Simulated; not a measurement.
**C (R-3m, No. 166, 4 atoms in the primitive cell; a and c are those of the hexagonal cell, which holds three times as many; start mp-2516584; flat graphite-like layers in another stacking than usual graphite's): properties by level of theory**

```csv
level (code),equilibrium lattice constant a (Å),c axis length (Å)
PBE,2.467,26.420
PBE-D4,2.460,20.562
r²SCAN-D4,2.453,20.803
r²SCAN+rVV10,2.455,20.605
```

Caveats: the relaxation could not lower the start's symmetry, so the cell can be a saddle point above a distorted one (PBE, PBE-D4, r²SCAN-D4, r²SCAN+rVV10). The program's density-functional and Hartree–Fock values are scalar-relativistic unless marked +SOC, with PAW data made under PBE.

The computed numbers hold no vibrational or temperature effects.

A start named mp-… is a Materials Project structure, which need not be a measured phase.

The program is a code for electronic structure.
